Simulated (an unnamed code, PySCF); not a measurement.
System: C4H6 (charge 0, singlet). SMILES: C1[C@H]2C[C@@H]12
Geometry: optimised at B3LYP-D3(BJ)/def2-TZVP (unnamed code).


Wanted: enthalpy of formation at 298 K (from the atomisation energy, B3LYP-D3(BJ)/def2-TZVP harmonic zero-point and thermal terms from PySCF, and the atoms' enthalpies of formation in the G2/97 table; no spin-orbit terms, and no core term in the frozen-core levels), in kcal/mol. Cores are frozen in the correlated levels unless marked. Open shells are spin-unrestricted. No spin-orbit coupling. No relativistic terms. The coupled-cluster limit lacks core correlation, which all-electron functionals hold. CBS(X,Y): correlation extrapolated as X^-3; Hartree-Fock from the larger set. [CCSD(T)-MP2]/basis is that difference in the basis named.

| level | program | enthalpy of formation at 298 K (kcal/mol) | minus last row |
|---|---|---|---|
| HF/STO-3G | unnamed code | 157.1 | 101.1 |
| HF/aug-cc-pVDZ | unnamed code | 323.5 | 267.5 |
| RI-HF/aug-cc-pVQZ | unnamed code | 310.5 | 254.5 |
| SVWN5/def2-TZVPD | unnamed code | -94.0 | -150.0 |
| PBE/def2-TZVPD | unnamed code | 28.5 | -27.5 |
| BLYP-D4/def2-TZVPD | unnamed code + dftd4 | 60.8 | 4.8 |
| BLYP/def2-TZVPD | unnamed code | 69.0 | 13.0 |
| PBE0-D3(BJ)/def2-TZVPD | unnamed code + dftd3 | 39.4 | -16.6 |
| TPSSh/def2-TZVPD | PySCF | 48.9 | -7.1 |
| CAM-B3LYP-D4/def2-TZVPD | unnamed code + dftd4 | 51.8 | -4.2 |
| CAM-B3LYP/def2-TZVPD | unnamed code | 54.7 | -1.3 |
| B2GP-PLYP-D3(BJ)/def2-TZVPD | unnamed code + dftd3 | 65.8 | 9.8 |
| B2PLYP-D4/def2-TZVPD | unnamed code + dftd4 | 64.1 | 8.1 |
| MP2/6-31G | unnamed code | 191.2 | 135.2 |
| MP2/6-31G* | unnamed code | 118.2 | 62.2 |
| CCSD/STO-3G | unnamed code | 36.7 | -19.3 |
| CCSD(T)/STO-3G | unnamed code | 34.9 | -21.1 |
| CCSD(T)/cc-pVDZ | unnamed code | 126.7 | 70.7 |
| CCSD(T)/cc-pVTZ | unnamed code | 79.1 | 23.1 |
| CCSD(T) with core electrons/cc-pwCVTZ | unnamed code | 73.7 | 17.7 |
| RI-MP2/CBS(cc-pVTZ,cc-pVQZ)+[CCSD(T)-MP2]/cc-pVTZ | unnamed code | 56.0 | 0.0 |
